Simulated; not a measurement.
# The F2 molecule: revPBE0 at the revPBE geometry

How do the levels change when part of the exchange is made exact, and what does it cost? Spin polarisation is left out. The cell comes from an earlier revPBE relaxation. revPBE is run first for comparison.

Computed with an electronic-structure code (DFT, plane waves (420 eV) with PBE-made PAW files, scalar-relativistic; functionals as named at each step, unless a step says otherwise).

### 1 Starting point

The box measures 12.0 × 12.3 × 12.6 Å; its three sides differ, so that it imposes no cubic symmetry.

Coordinates:

```
CELL_PARAMETERS angstrom
12.00000 0.00000 0.00000
0.00000 12.30000 0.00000
0.00000 0.00000 12.60000
ATOMIC_POSITIONS crystal
F 0.50000 0.50000 0.44359
F 0.50000 0.50000 0.55641
```

### 2 revPBE

The run with revPBE.

Contents of input.yaml:

```yaml
crystal:
  lattice:
    - [12.0, 0.0, 0.0]
    - [0.0, 12.3, 0.0]
    - [0.0, 0.0, 12.6]
  atoms:
    - { symbol: F, position: [0.5, 0.5, 0.443590476] }
    - { symbol: F, position: [0.5, 0.5, 0.556409524] }
hamiltonian:
  xc: revpbe
  pseudopotentials:
    kind: paw
    paw:
      F: "pseudopotentials/F.paw"
basis:
  ecutwfc: 420
  fft_grid_basis: typed
kpoints:
  mp_grid: { grid: [1, 1, 1], shift: [0, 0, 0] }
magnetization:
  spin_polarized: false
scf:
  occupations: { method: fermi_dirac, width: 0.01 }
```

The program printed, shortened:

```text
Warning: RAYON_NUM_THREADS=4 ignored (pool sized by the plan → 4); use --threads N
[...]
Pseudopotentials: kind: paw
Pseudopotential: F, paw, valence charge 7, recommended cutoff 420 eV (normal), <dir>
Functional definition: revPBE
[...]
Crystal: 2 atoms, lattice volume = 1859.760 Å³
Basis set: ecut = 420 eV, 36331 PW (Γ)
Bands: 11, of which v1, the nominal top of the filled ones, is band 7 counted from 1 (6 counted from 0)
Symmetry: 8 space group operations
Space group: Pmmm (ITA 47), of the structure as read, at distance tolerance 1.2e-4 Å
k-points: 1
[...]
SCF iter   1: F=—  HF=-1614.470246 eV  |F-HF|=—  |Δ(HF+E_count)|=         —  Δρ=2.94e-4  dr2=5.29e-4  ethr=1.77e-3  ⟨swp⟩=5.0  Hψ=69  notcnv=0
[...]
SCF iter   6: F=-1614.472305 eV  HF=-1614.472305 eV  |F-HF|=2.43e-11  |Δ(HF+E_count)|=   1.10e-8  Δρ=2.77e-7  dr2=5.56e-10  ethr=3.87e-10  ⟨swp⟩=1.0  Hψ=30  notcnv=0
[...]
SCF converged after 6 iterations
Free energy (F): -1614.472305 eV
[...]
E sigma→0 (E₀):  -1614.472305 eV
Fermi energy:    -7.527646 eV
[...]
```

Run time: 1.9 s. Hardware: 4 threads of an Arm CPU, shared host; peak memory 0.8 GiB.

### 3 revPBE0

The run with revPBE0.

Edit input.yaml of step 2 so:

```diff
@@ -9,3 +9,3 @@
 hamiltonian:
-  xc: revpbe
+  xc: revpbe0
   pseudopotentials:
```

The program printed, shortened:

```text
Warning: RAYON_NUM_THREADS=4 ignored (pool sized by the plan → 4); use --threads N
[...]
[... 2 set-up lines as earlier in the session ...]
Functional definition: revPBE0
[...]
Crystal: 2 atoms, lattice volume = 1859.760 Å³
Basis set: ecut = 420 eV, 36331 PW (Γ)
Bands: 11, of which v1, the nominal top of the filled ones, is band 7 counted from 1 (6 counted from 0)
[... 2 set-up lines as earlier in the session ...]
k-points: 1
[...]
SCF iter   1: F=—  HF=-1614.472313 eV  |F-HF|=—  |Δ(HF+E_count)|=         —  Δρ=3.01e-4  dr2=6.30e-4  ethr=1.77e-3  ⟨swp⟩=18.0  Hψ=77  notcnv=0
[...]
SCF 1 stopped early in 3 iterations: F = -1614.474133 eV  dr2 = 1.82e-5
[...]
Frozen-core exchange: fock
[...]
SCF 2 stopped early in 5 iterations: F = -1613.148290 eV  dr2 = 1.05e-6
hybrid outer 1: dexx = +5.360e-3 eV, tail = 1.31e-5 eV
[...]
Frozen-core exchange: fock
[...]
SCF iter   2: F=-1613.148339 eV  HF=-1613.148339 eV  |F-HF|=7.09e-9  |Δ(HF+E_count)|=   8.47e-8  Δρ=3.31e-6  dr2=8.33e-8  ethr=2.15e-9  ⟨swp⟩=4.0  Hψ=27  notcnv=0
[...]
hybrid outer 2: dexx = +1.124e-7 eV, tail = 2.11e-7 eV, Δε = 1.87e-3 eV (about 2.86e-4 eV left of the loop's levels)
hybrid SCF converged: 2 outer / 7 inner (+3 warm-up), last move |dexx| = 1.12e-7 eV, tail = 2.11e-7 eV
Stability not checked: this state was not tested for a lower state beside it, because the functional holds exact exchange (a hybrid, or Hartree-Fock), whose exchange loop this test does not read (fock_operator; see scf.lower_state_search)
Free energy (F): -1613.148339 eV
Frozen-core exchange: fock
[...]
E sigma→0 (E₀):  -1613.148339 eV
Fermi energy:    -7.853402 eV
[...]
--- Band table (eV) ---
  k-point 0: bands = ["-37.5713", "-31.2215", "-16.7188", "-15.1439", "-15.1437", "-11.7063", "-11.7062", "-4.0075"]
  guard bands above this table: 3 of the run's 11 bands. The solve was not asked for them (output.publish_guard_bands: true or output.eigenvalues: true publishes all)
```

Wall time 6.3 s (4 threads of an Arm CPU, shared host); peak memory 1.1 GiB.

### 4 The functionals compared

```csv
functional,gap between levels,Fermi energy (eV),SCF cycles,exchange loops,CPU time
revPBE,3.57 eV,-7.528,6,-,5.9 s
revPBE0,7.70 eV,-7.853,10,2,18 s
```

### 5 Outcome

| quantity | value |
| --- | --- |
| revPBE: gap | 3.57 eV |
| revPBE0: gap | 7.70 eV |
| revPBE0: SCF cycles, exchange loops | 10, 2 |
| revPBE0: CPU time over that of revPBE | 3.1 |

What this shows: The gap goes from 3.57 eV under revPBE to 7.70 eV under revPBE0. revPBE0 cost 3.1 times the CPU time of revPBE. The exchange operator of revPBE0 was renewed in 2 outer loops. The total energies in the logs cannot be compared from one functional to another.
